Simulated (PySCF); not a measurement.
fluorochloroethylene, C2H2ClF, SMILES C=C(F)Cl, point group Cs.

Force field and properties: B3LYP/pcSseg-1 (PySCF, grid level 2). Vibrational terms come from second-order perturbation theory with semi-diagonal cubic constants, by steps of ±0.6 along the normal coordinates of each isotopologue. The parent has the commonest isotopes.

Equilibrium geometry in the parent's principal axes a, b, c (Å):

| atom | a | b | c |
| --- | --- | --- | --- |
| C1 | -1.20 | -1.24 | 0.00 |
| C2 | -0.49 | -0.12 | 0.00 |
| F3 | -1.05 | 1.09 | 0.00 |
| Cl4 | 1.24 | -0.03 | 0.00 |
| H5 | -2.28 | -1.18 | 0.00 |
| H6 | -0.71 | -2.21 | 0.00 |

Ground-state constants (MHz). Parent: 10591.7, 4983.5, 3384.5. A species with one ²H: 9622.7, 4956.4, 3267.1.

Task: Which position carries the label?

Result: Moments I = 505379/B are 47.7147, 101.4112, 149.3227 and 52.5195, 101.9646, 154.6854 u Å². With M = 79.9829 u and Δm = 1.0063 u, μ = MΔm/(M + Δm) = 0.9938 u. Kraitchman's equations give |a|, |b|, |c| = 0.714, 2.211, 0.050i Å. That is H6, whose equilibrium values are 0.711, 2.206, 0.000 Å. An imaginary value marks an atom near a principal plane, where vibrational terms outweigh the coordinate.

The PySCF run behind this (6 atoms in its input) needed 13 min of wall time on one thread of Arm Neoverse V1, with a peak memory of 0.46 GiB. The host was shared, so the time is rough.
